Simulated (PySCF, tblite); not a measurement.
# C3H3NO: changes of charge

What do calculations give for the changes of charge of C3H3NO (`c1cocn1`)?

Programs: tblite 0.8.0 and PySCF 2.14.0, with routines of our own; each step states its level. All values are computed. Atoms count from 0.

1 further run of the same task is left out (for a known fault of the program).

## 1. The starting structure

8 atoms, charge 0, multiplicity 1; geometry from: start built from the parent or by distance geometry.

## 2. Relaxing the molecule with GFN2-xTB

What the job is given:

```
{"job": {"kind": "relax", "xc": "GFN2-xTB", "basis": "xTB"}, "charge": 0, "multiplicity": 1}
C     -0.834100    -0.540300     0.245400
C     -0.642800     0.767300    -0.217800
O      0.675300     0.902000    -0.354400
C      1.291500    -0.184500    -0.068300
N      0.365400    -1.103600     0.341700
H     -1.812300    -1.002500     0.479100
H     -1.422000     1.511600    -0.383000
H      2.397100    -0.331200    -0.091800
```

On the command line:

```sh
OMP_NUM_THREADS=1 python redox_run.py task.json out
```

The driver reads the jobs from task.json and runs them one after another.

The program printed:

```text
step      E/eV     max force
  0    -405.66742    3.920
  1    -406.01066    1.362
  2    -406.06233    0.951
  3    -406.11852    0.295
  4    -406.12185    0.283
  5    -406.12617    0.234
  6    -406.13357    0.275
  7    -406.13678    0.166
  8    -406.13748    0.058
  9    -406.13759    0.030
 10    -406.13763    0.021
 11    -406.13764    0.007
```

Along the way:

```csv
step,energy from step 0 (eV),largest force (eV/Å)
0,0.0000,3.9196
1,-0.3432,1.3620
2,-0.3949,0.9513
3,-0.4511,0.2952
4,-0.4544,0.2833
5,-0.4588,0.2339
6,-0.4662,0.2750
7,-0.4694,0.1663
8,-0.4701,0.0576
9,-0.4702,0.0297
10,-0.4702,0.0214
11,-0.4702,0.0073
```

Distances of close pairs at the start and the end, largest changes first:

```csv
bond,before (Å),after (Å),change (Å)
C3–N4,1.368,1.290,-0.077
O2–C3,1.281,1.337,+0.055
C3–H7,1.116,1.071,-0.044
C0–C1,1.400,1.359,-0.041
C0–H5,1.107,1.070,-0.037
C0–N4,1.329,1.365,+0.037
C1–H6,1.090,1.070,-0.020
C1–O2,1.332,1.350,+0.018
```

The final coordinates are the input of the step that follows.

## 3. Harmonic vibrations with GFN2-xTB

What the job is given:

```
{"job": {"kind": "ir", "xc": "GFN2-xTB", "basis": "xTB"}, "charge": 0, "multiplicity": 1}
C     -0.834243    -0.527338     0.240191
C     -0.660935     0.747155    -0.198400
O      0.661694     0.947736    -0.376187
C      1.228495    -0.214361    -0.036972
N      0.390803    -1.122617     0.335386
H     -1.732022    -1.052268     0.490113
H     -1.329249     1.555054    -0.410779
H      2.293572    -0.314534    -0.092482
```

The program printed:

```text
mode    cm-1     km/mol
  1     613.5      1.14
  2     656.4     20.49
  3     765.3      3.98
  4     812.6      4.74
  5     844.6      3.18
  6     888.1     16.47
  7     909.8      9.19
  8    1038.6     46.04
  9    1070.0      1.88
 10    1131.6      6.10
 11    1153.2      8.32
 12    1172.1     29.40
 13    1316.2     22.71
 14    1452.9     61.80
 15    1539.8     41.21
 16    3187.1      2.65
 17    3188.5      0.98
 18    3203.2      9.39
ZPE 149.196  H(298)-E 161.118  G(298)-E 80.492 kJ/mol  S 270.42 J/(mol K)
```

Which atoms move in the most intense modes:

```csv
cm⁻¹,km/mol,atoms
656,20.5,"N4 35 %, C3 28 %, H7 12 %, O2 11 %"
888,16.5,"O2 38 %, C1 26 %, C0 13 %"
1039,46.0,"H6 34 %, H7 24 %, C3 16 %, C1 11 %"
1172,29.4,"H7 26 %, C3 24 %, O2 19 %, C0 17 %"
1316,22.7,"C0 34 %, N4 30 %, C1 10 %"
1453,61.8,"C1 35 %, C0 24 %, C3 22 %"
1540,41.2,"C3 31 %, N4 30 %, C0 19 %, C1 14 %"
3203,9.4,"H5 61 %, H6 30 %"
```

## 4. Relaxing the molecule at PBE0-D3(BJ)/def2-SVP

The job, as its differences from that of step 3:

```diff
@@ -1,2 +1,2 @@
-{"job": {"kind": "ir", "xc": "GFN2-xTB", "basis": "xTB"}, "charge": 0, "multiplicity": 1}
+{"job": {"xc": "PBE0", "basis": "def2-SVP", "d3": "d3bj", "grid": 1, "kind": "geom"}, "charge": 0, "multiplicity": 1}
 C     -0.834243    -0.527338     0.240191
```

The program printed:

```text
step   0  E = -245.61880675  max force = 0.013446
step   1  E = -245.61991513  max force = 0.002681
step   2  E = -245.61993673  max force = 0.000143
step   3  E = -245.61993703  max force = 0.000037
optimisation converged
```

Wall time 4.8 s (1 thread of AMD EPYC 9R45, shared host).

Along the way:

```csv
step,energy from step 0 (eV),largest force component (eV/Å)
0,0.0000,0.6914
1,-0.0302,0.1379
2,-0.0307,0.0074
3,-0.0308,0.0019
```

Close pairs (by a distance rule), those that changed most:

```csv
bond,before (Å),after (Å),change (Å)
C0–H5,1.070,1.088,+0.019
C3–H7,1.071,1.089,+0.018
C1–H6,1.070,1.086,+0.016
C0–N4,1.365,1.379,+0.014
O2–C3,1.337,1.343,+0.006
C1–O2,1.350,1.354,+0.005
C3–N4,1.290,1.290,-0.001
C0–C1,1.359,1.359,+0.000
```

The next job starts from the end point, and lists it.

```csv
at the end point,value
point group (found at 0.08 Å tolerance),Cs
"rotational constants (GHz, main isotopes)","10.182, 9.766, 4.985"
dipole moment (D),1.56
```

## 5. Harmonic vibrations (C3H3NO): PBE0-D3(BJ)/def2-SVP

What the job is given:

```
{"job": {"xc": "PBE0", "basis": "def2-SVP", "d3": "d3bj", "grid": 2, "kind": "hessian"}, "charge": 0, "multiplicity": 1}
C     -0.834591    -0.533258     0.248507
C     -0.669408     0.738183    -0.202775
O      0.657809     0.938413    -0.383392
C      1.232243    -0.223555    -0.032150
N      0.402467    -1.133716     0.350994
H     -1.755993    -1.052974     0.504497
H     -1.333106     1.566747    -0.431256
H      2.317175    -0.281008    -0.103766
```

The program printed:

```text
coarse grid: 7272 points
cycle   1  E = -245.5411537779  dE =  9.871e-01  |g| = 4.332e-01  |ddm| = 3.190e+00
cycle   2  E = -245.5068898081  dE =  3.426e-02  |g| = 6.081e-01  |ddm| = 7.925e-01
cycle   3  E = -245.5814536870  dE = -7.456e-02  |g| = 5.152e-02  |ddm| = 4.616e-01
cycle   4  E = -245.5817819644  dE = -3.283e-04  |g| = 3.543e-02  |ddm| = 6.104e-02
cycle   5  E = -245.5820274364  dE = -2.455e-04  |g| = 9.020e-03  |ddm| = 3.139e-02
cycle   6  E = -245.5820430053  dE = -1.557e-05  |g| = 2.921e-03  |ddm| = 9.169e-03
cycle   7  E = -245.5820450482  dE = -2.043e-06  |g| = 7.321e-04  |ddm| = 3.085e-03
final grid: 71944 points
cycle   8  E = -245.6199466119  dE = -8.863e-06  |g| = 9.388e-03  |ddm| = 1.790e-02
cycle   9  E = -245.6199078989  dE =  3.871e-05  |g| = 1.679e-02  |ddm| = 1.786e-02
cycle  10  E = -245.6199636345  dE = -5.574e-05  |g| = 1.702e-03  |ddm| = 1.234e-02
cycle  11  E = -245.6199643307  dE = -6.962e-07  |g| = 3.127e-04  |ddm| = 1.623e-03
cycle  12  E = -245.6199643509  dE = -2.016e-08  |g| = 6.923e-05  |ddm| = 2.938e-04
cycle  13  E = -245.6199643519  dE = -1.069e-09  |g| = 1.400e-05  |ddm| = 6.808e-05
cycle  14  E = -245.6199643520  dE = -2.865e-11  |g| = 7.855e-06  |ddm| = 1.473e-05
converged SCF energy = -245.6199643520

mode    cm-1
  1     642.7
  2     678.5
  3     780.1
  4     855.1
  5     901.4
  6     928.6
  7     945.5
  8    1106.1
  9    1117.2
 10    1184.9
 11    1213.1
 12    1272.7
 13    1397.5
 14    1566.5
 15    1621.1
 16    3282.1
 17    3296.2
 18    3323.3
ZPE 156.188  H(298)-E 167.846  G(298)-E 87.535 kJ/mol  S 269.36 J/(mol K)
```

Wall time 31 s (1 thread of AMD EPYC 9R45, shared host); peak memory 1.3 GiB.

Zero-point energy 156.19 kJ/mol (xTB gave 149.20).

## 6. Single point (C₃H₃NO): wB97X-D3(BJ)/ma-def2-TZVP

Geometry: PBE0-D3(BJ)/def2-SVP.

The job, as its differences from that of step 5:

```diff
@@ -1,2 +1,2 @@
-{"job": {"xc": "PBE0", "basis": "def2-SVP", "d3": "d3bj", "grid": 2, "kind": "hessian"}, "charge": 0, "multiplicity": 1}
+{"job": {"kind": "sp", "xc": "wB97X", "basis": "ma-def2-TZVP", "d3": "d3bj", "grid": 2}, "charge": 0, "multiplicity": 1}
 C     -0.834591    -0.533258     0.248507
```

The program printed:

```text
coarse grid: 7272 points
cycle   1  E = -246.1938615851  dE =  1.233e+00  |g| = 5.239e-01  |ddm| = 2.275e+00
cycle   2  E = -246.2085736953  dE = -1.471e-02  |g| = 5.228e-01  |ddm| = 6.647e-01
cycle   3  E = -246.2547726784  dE = -4.620e-02  |g| = 3.883e-02  |ddm| = 2.612e-01
cycle   4  E = -246.2552094465  dE = -4.368e-04  |g| = 1.376e-02  |ddm| = 5.779e-02
cycle   5  E = -246.2552668369  dE = -5.739e-05  |g| = 4.231e-03  |ddm| = 2.326e-02
cycle   6  E = -246.2552735997  dE = -6.763e-06  |g| = 1.313e-03  |ddm| = 6.919e-03
final grid: 71944 points
cycle   7  E = -246.2454855783  dE = -3.692e-05  |g| = 5.397e-03  |ddm| = 3.566e-02
cycle   8  E = -246.2454834480  dE =  2.130e-06  |g| = 6.487e-03  |ddm| = 5.780e-03
cycle   9  E = -246.2454902652  dE = -6.817e-06  |g| = 4.406e-04  |ddm| = 2.936e-03
cycle  10  E = -246.2454903022  dE = -3.706e-08  |g| = 2.839e-04  |ddm| = 5.994e-04
cycle  11  E = -246.2454903212  dE = -1.900e-08  |g| = 5.165e-05  |ddm| = 2.017e-04
cycle  12  E = -246.2454903226  dE = -1.387e-09  |g| = 1.861e-05  |ddm| = 1.041e-04
converged SCF energy = -246.2454903226
```

Run time: 4.7 s. Hardware: 1 thread of AMD EPYC 9R45, shared host; peak memory 0.63 GiB.

The fields below are evaluated on a grid from the run's orbitals.

Frontier orbitals at wB97X/ma-def2-TZVP, with the share of their density that lies nearest to each atom:

```csv
orbital,energy (eV),lies on
HOMO,-9.69,"C1 34 %; C0, C3 about 23 % each; N4 7 %"
LUMO,1.16,"H6 36 %; H5, H7 about 20 % each; O2 12 %"
```

ELF in a plane through or near 8 of the atoms.

Values, 10 rows by 14 columns:
```
0.00 0.00 0.00 0.00 0.00 0.00 0.00 0.00 0.00 0.00 0.00 0.00 0.00 0.00
0.00 0.00 0.00 0.00 0.00 0.09 0.21 0.02 0.00 0.00 0.00 0.00 0.00 0.00
0.00 0.00 0.00 0.00 0.18 0.87 0.92 0.30 0.09 0.94 0.83 0.01 0.00 0.00
0.00 0.00 0.00 0.00 0.05 0.81 0.83 0.64 0.68 1.00 0.99 0.21 0.00 0.00
0.00 0.00 0.35 0.92 0.65 0.63 0.71 0.74 0.80 0.76 0.56 0.03 0.00 0.00
0.00 0.00 0.82 1.00 0.99 0.18 0.51 0.32 0.66 0.34 0.02 0.00 0.00 0.00
0.00 0.00 0.06 0.54 0.10 0.56 0.51 0.80 0.49 0.99 0.89 0.05 0.00 0.00
0.00 0.00 0.00 0.00 0.02 0.66 0.85 0.18 0.59 1.00 0.95 0.02 0.00 0.00
0.00 0.00 0.00 0.00 0.00 0.13 0.21 0.01 0.03 0.50 0.07 0.00 0.00 0.00
0.00 0.00 0.00 0.00 0.00 0.00 0.00 0.00 0.00 0.00 0.00 0.00 0.00 0.00
```
The map spans 9.9 Å across and 8.1 Å up, centred on the molecule. Atoms in the plane (x, y in Å): C0 (0.8, 0.7), C1 (0.8, -0.7), O2 (-0.5, -1.1), C3 (-1.2, 0.1), N4 (-0.5, 1.1), H5 (1.6, 1.4), H6 (1.5, -1.4), H7 (-2.3, 0.0).

On the surface of density 0.002 e/bohr³ the electrostatic potential runs from -1.66 V near N4 to 1.52 V near H6.

## 7. Single point (C₃H₃NO+ (doublet)): wB97X-D3(BJ)/ma-def2-TZVP

Geometry: PBE0-D3(BJ)/def2-SVP, that of another charge or spin state.

The job, as its differences from that of step 6:

```diff
@@ -1,2 +1,2 @@
-{"job": {"kind": "sp", "xc": "wB97X", "basis": "ma-def2-TZVP", "d3": "d3bj", "grid": 2}, "charge": 0, "multiplicity": 1}
+{"job": {"kind": "sp", "xc": "wB97X", "basis": "ma-def2-TZVP", "d3": "d3bj", "grid": 2}, "charge": 1, "multiplicity": 2}
 C     -0.834591    -0.533258     0.248507
```

The program printed:

```text
final grid: 71944 points
cycle   1  E = -245.8770717550  dE = -2.815e-02  |g| = 1.683e-01  |ddm| = 3.215e-01
cycle   2  E = -245.8825040445  dE = -5.432e-03  |g| = 1.286e-01  |ddm| = 1.728e-01
cycle   3  E = -245.8890526849  dE = -6.549e-03  |g| = 2.457e-02  |ddm| = 8.030e-02
cycle   4  E = -245.8893067944  dE = -2.541e-04  |g| = 5.456e-03  |ddm| = 1.369e-02
cycle   5  E = -245.8893543156  dE = -4.752e-05  |g| = 3.382e-03  |ddm| = 8.799e-03
cycle   6  E = -245.8893669493  dE = -1.263e-05  |g| = 1.535e-03  |ddm| = 4.043e-03
cycle   7  E = -245.8893709580  dE = -4.009e-06  |g| = 5.174e-04  |ddm| = 2.469e-03
cycle   8  E = -245.8893715197  dE = -5.617e-07  |g| = 2.584e-04  |ddm| = 1.093e-03
cycle   9  E = -245.8893716381  dE = -1.184e-07  |g| = 1.359e-04  |ddm| = 3.644e-04
cycle  10  E = -245.8893717101  dE = -7.191e-08  |g| = 9.224e-05  |ddm| = 2.880e-04
cycle  11  E = -245.8893717589  dE = -4.886e-08  |g| = 4.730e-05  |ddm| = 3.311e-04
cycle  12  E = -245.8893717704  dE = -1.144e-08  |g| = 2.559e-05  |ddm| = 1.537e-04
cycle  13  E = -245.8893717740  dE = -3.622e-09  |g| = 9.235e-06  |ddm| = 1.082e-04
converged SCF energy = -245.8893717740
```

Wall time 8.3 s (1 thread of AMD EPYC 9R45, shared host); peak memory 0.71 GiB.

## 8. Geometry optimisation with GFN2-xTB

This step treats C₃H₃NO+ (doublet), labelled `[CH]1C=[O+]C=N1` (the label fixes atoms and charge, not where charge and spin sit).

What the job is given:

```
{"job": {"kind": "relax", "xc": "GFN2-xTB", "basis": "xTB"}, "charge": 1, "multiplicity": 2}
C     -0.818300    -0.539400     0.243200
C     -0.680100     0.746800    -0.225800
O      0.675300     0.930800    -0.380200
C      1.229700    -0.208900    -0.052800
N      0.399200    -1.137600     0.362300
H     -1.767000    -1.054700     0.495700
H     -1.332700     1.572600    -0.442300
H      2.328600    -0.272000    -0.098700
```

The program printed:

```text
step      E/eV     max force
  0    -390.98813    2.772
  1    -391.16120    0.586
  2    -391.17203    0.428
  3    -391.17811    0.225
  4    -391.18318    0.144
  5    -391.18403    0.122
  6    -391.18584    0.115
  7    -391.18704    0.143
  8    -391.18872    0.117
  9    -391.18964    0.106
 10    -391.19055    0.083
 11    -391.19122    0.088
 12    -391.19220    0.094
 13    -391.19279    0.071
 14    -391.19304    0.027
 15    -391.19308    0.016
 16    -391.19310    0.012
 17    -391.19311    0.012
 18    -391.19312    0.010
```

Hardware: 1 thread of AMD EPYC 9R45, shared host.

Step by step:

```csv
step,energy from step 0 (eV),largest force (eV/Å)
0,0.0000,2.7720
1,-0.1731,0.5860
2,-0.1839,0.4283
3,-0.1900,0.2247
4,-0.1950,0.1441
5,-0.1959,0.1215
6,-0.1977,0.1155
7,-0.1989,0.1429
8,-0.2006,0.1173
9,-0.2015,0.1060
10,-0.2024,0.0830
11,-0.2031,0.0877
12,-0.2041,0.0939
13,-0.2047,0.0715
14,-0.2049,0.0269
15,-0.2049,0.0162
16,-0.2050,0.0121
17,-0.2050,0.0123
18,-0.2050,0.0099
```

Distances of close pairs at the start and the end, largest changes first:

```csv
bond,before (Å),after (Å),change (Å)
C1–O2,1.377,1.322,-0.055
C0–C1,1.376,1.416,+0.040
C0–N4,1.362,1.321,-0.040
C0–H5,1.109,1.078,-0.031
C3–H7,1.102,1.081,-0.021
O2–C3,1.309,1.326,+0.017
C1–H6,1.075,1.081,+0.006
C3–N4,1.313,1.313,-0.000
```

The end geometry stands in the next job.

## 9. Harmonic vibrations with GFN2-xTB

What the job is given:

```
{"job": {"kind": "ir", "xc": "GFN2-xTB", "basis": "xTB"}, "charge": 1, "multiplicity": 2}
C     -0.841550    -0.571935     0.212551
C     -0.645092     0.744158    -0.272914
O      0.657237     0.949426    -0.364177
C      1.252248    -0.189328    -0.037604
N      0.370285    -1.078655     0.356356
H     -1.746906    -1.066329     0.525737
H     -1.335602     1.563169    -0.417709
H      2.324090    -0.312849    -0.100712
```

The program printed:

```text
mode    cm-1     km/mol
  1     509.8      3.92
  2     524.3     12.88
  3     666.9     95.21
  4     785.8    130.13
  5     813.6      4.31
  6     833.4      0.09
  7     872.4     14.41
  8     979.7      3.18
  9    1011.8     60.84
 10    1064.1      1.91
 11    1108.6      0.35
 12    1204.8     15.52
 13    1280.0     62.87
 14    1354.8     21.51
 15    1404.1     50.07
 16    3074.3    151.96
 17    3086.2    165.02
 18    3109.0     57.36
ZPE 141.660  H(298)-E 154.227  G(298)-E 70.961 kJ/mol  S 279.27 J/(mol K)
```

Which atoms move in the most intense modes:

```csv
cm⁻¹,km/mol,atoms
667,95.2,"H6 41 %, H5 31 %, C1 12 %"
786,130.1,"N4 35 %, C0 15 %, C1 15 %, C3 12 %"
1012,60.8,"H7 36 %, H6 34 %, C3 12 %"
1280,62.9,"C1 33 %, C0 32 %"
1404,50.1,"C3 30 %, N4 29 %, C0 27 %"
3074,152.0,H6 78 %
3086,165.0,"H7 76 %, H5 11 %"
3109,57.4,H5 76 %
```

## 10. Geometry optimisation at PBE0-D3(BJ)/def2-SVP

This step treats C₃H₃NO+ (doublet), labelled `[CH]1C=[O+]C=N1` (the label fixes atoms and charge, not where charge and spin sit).

The job, as its differences from that of step 9:

```diff
@@ -1,2 +1,2 @@
-{"job": {"kind": "ir", "xc": "GFN2-xTB", "basis": "xTB"}, "charge": 1, "multiplicity": 2}
+{"job": {"xc": "PBE0", "basis": "def2-SVP", "d3": "d3bj", "grid": 1, "kind": "geom"}, "charge": 1, "multiplicity": 2}
 C     -0.841550    -0.571935     0.212551
```

The program printed:

```text
step   0  E = -245.26558555  max force = 0.035384
step   1  E = -245.26632169  max force = 0.019737
step   2  E = -245.26993602  max force = 0.017683
step   3  E = -245.27031195  max force = 0.020378
step   4  E = -245.27099715  max force = 0.006037
step   5  E = -245.27101697  max force = 0.006353
step   6  E = -245.27117721  max force = 0.000963
step   7  E = -245.27117823  max force = 0.000994
step   8  E = -245.27118445  max force = 0.000063
optimisation converged
```

Run time: 16 s. Hardware: 1 thread of AMD EPYC 9R45, shared host.

Step by step:

```csv
step,energy from step 0 (eV),largest force component (eV/Å)
0,0.0000,1.8195
1,-0.0200,1.0149
2,-0.1184,0.9093
3,-0.1286,1.0479
4,-0.1473,0.3104
5,-0.1478,0.3267
6,-0.1522,0.0495
7,-0.1522,0.0511
8,-0.1524,0.0032
```

Close pairs (by a distance rule), those that changed most:

```csv
bond,before (Å),after (Å),change (Å)
O2–C3,1.326,1.364,+0.038
C0–C1,1.416,1.445,+0.029
C0–H5,1.078,1.094,+0.016
C3–H7,1.081,1.094,+0.013
C1–H6,1.081,1.094,+0.013
C1–O2,1.322,1.311,-0.011
C0–N4,1.321,1.326,+0.005
C3–N4,1.313,1.315,+0.002
```

The end geometry stands in the next job.

```csv
at the end point,value
point group (found at 0.08 Å tolerance),Cs
"rotational constants (GHz, main isotopes)","10.464, 9.305, 4.925"
⟨S²⟩,0.765
```

## 11. Harmonic vibrations (C3H3NO+ (doublet), [CH]1C=[O+]C=N1): PBE0-D3(BJ)/def2-SVP

What the job is given:

```
{"job": {"xc": "PBE0", "basis": "def2-SVP", "d3": "d3bj", "grid": 2, "kind": "hessian"}, "charge": 1, "multiplicity": 2}
C     -0.394341    -0.308651     0.902349
C     -0.355948     0.951327     0.196002
O      0.288715     0.741415    -0.925899
C      0.630316    -0.578679    -0.914253
N      0.231744    -1.215897     0.165230
H     -0.850137    -0.516770     1.874917
H     -0.733562     1.955461     0.410385
H      1.183439    -0.962459    -1.776647
```

The program printed:

```text
coarse grid: 7272 points
cycle   1  E = -245.1598059085  dE =  1.325e+00  |g| = 3.951e-01  |ddm| = 2.228e+00
cycle   2  E = -245.1209260830  dE =  3.888e-02  |g| = 5.239e-01  |ddm| = 6.880e-01
cycle   3  E = -245.2314258177  dE = -1.105e-01  |g| = 6.199e-02  |ddm| = 3.890e-01
cycle   4  E = -245.2329812028  dE = -1.555e-03  |g| = 2.071e-02  |ddm| = 6.050e-02
cycle   5  E = -245.2331969858  dE = -2.158e-04  |g| = 1.240e-02  |ddm| = 2.799e-02
cycle   6  E = -245.2332917641  dE = -9.478e-05  |g| = 3.743e-03  |ddm| = 1.378e-02
cycle   7  E = -245.2333107863  dE = -1.902e-05  |g| = 2.398e-03  |ddm| = 8.167e-03
cycle   8  E = -245.2333140018  dE = -3.215e-06  |g| = 1.076e-03  |ddm| = 2.915e-03
final grid: 71944 points
cycle   9  E = -245.2711551373  dE = -4.268e-06  |g| = 7.717e-03  |ddm| = 1.241e-02
cycle  10  E = -245.2711011282  dE =  5.401e-05  |g| = 1.406e-02  |ddm| = 1.431e-02
cycle  11  E = -245.2711784012  dE = -7.727e-05  |g| = 7.489e-04  |ddm| = 9.538e-03
cycle  12  E = -245.2711786700  dE = -2.688e-07  |g| = 1.683e-04  |ddm| = 7.580e-04
cycle  13  E = -245.2711786832  dE = -1.327e-08  |g| = 6.100e-05  |ddm| = 1.852e-04
cycle  14  E = -245.2711786859  dE = -2.693e-09  |g| = 1.750e-05  |ddm| = 6.972e-05
cycle  15  E = -245.2711786865  dE = -5.599e-10  |g| = 1.451e-05  |ddm| = 4.484e-05
cycle  16  E = -245.2711786867  dE = -2.115e-10  |g| = 5.947e-06  |ddm| = 2.393e-05
cycle  17  E = -245.2711786868  dE = -5.826e-11  |g| = 2.557e-06  |ddm| = 1.691e-05
converged SCF energy = -245.2711786868

mode    cm-1
  1     509.9
  2     527.3
  3     770.0
  4     852.5
  5     904.3
  6     925.8
  7     930.7
  8     986.5
  9    1060.8
 10    1153.1
 11    1259.3
 12    1271.9
 13    1382.0
 14    1463.9
 15    1527.1
 16    3257.4
 17    3269.0
 18    3280.7
ZPE 151.520  H(298)-E 163.682  G(298)-E 80.872 kJ/mol  S 277.75 J/(mol K)
```

Run time: 64 s. Hardware: 1 thread of AMD EPYC 9R45, shared host; peak memory 1.5 GiB.

Zero-point energy 151.52 kJ/mol (xTB gave 141.66).

## 12. Single point (C3H3NO): wB97X-D3(BJ)/ma-def2-TZVP

Geometry: PBE0-D3(BJ)/def2-SVP, that of another charge or spin state.

The job, as its differences from that of step 11:

```diff
@@ -1,2 +1,2 @@
-{"job": {"xc": "PBE0", "basis": "def2-SVP", "d3": "d3bj", "grid": 2, "kind": "hessian"}, "charge": 1, "multiplicity": 2}
+{"job": {"kind": "sp", "xc": "wB97X", "basis": "ma-def2-TZVP", "d3": "d3bj", "grid": 2}, "charge": 0, "multiplicity": 1}
 C     -0.394341    -0.308651     0.902349
```

The program printed:

```text
coarse grid: 7272 points
cycle   1  E = -246.1830873849  dE =  1.186e+00  |g| = 5.149e-01  |ddm| = 2.267e+00
cycle   2  E = -246.1970696955  dE = -1.398e-02  |g| = 5.188e-01  |ddm| = 6.345e-01
cycle   3  E = -246.2432705778  dE = -4.620e-02  |g| = 3.910e-02  |ddm| = 2.580e-01
cycle   4  E = -246.2437403763  dE = -4.698e-04  |g| = 1.566e-02  |ddm| = 5.706e-02
cycle   5  E = -246.2438127799  dE = -7.240e-05  |g| = 5.283e-03  |ddm| = 2.332e-02
cycle   6  E = -246.2438226167  dE = -9.837e-06  |g| = 2.630e-03  |ddm| = 7.279e-03
final grid: 71944 points
cycle   7  E = -246.2338147254  dE = -3.785e-05  |g| = 3.342e-03  |ddm| = 3.374e-02
cycle   8  E = -246.2338151911  dE = -4.657e-07  |g| = 3.254e-03  |ddm| = 3.776e-03
cycle   9  E = -246.2338169252  dE = -1.734e-06  |g| = 3.624e-04  |ddm| = 1.480e-03
cycle  10  E = -246.2338169718  dE = -4.667e-08  |g| = 2.544e-04  |ddm| = 5.563e-04
cycle  11  E = -246.2338169888  dE = -1.700e-08  |g| = 8.549e-05  |ddm| = 2.002e-04
cycle  12  E = -246.2338169927  dE = -3.846e-09  |g| = 3.428e-05  |ddm| = 1.416e-04
converged SCF energy = -246.2338169927
```

Wall time 4.2 s (1 thread of AMD EPYC 9R45, shared host); peak memory 0.63 GiB.

(Part 1 of 3 ends here.)
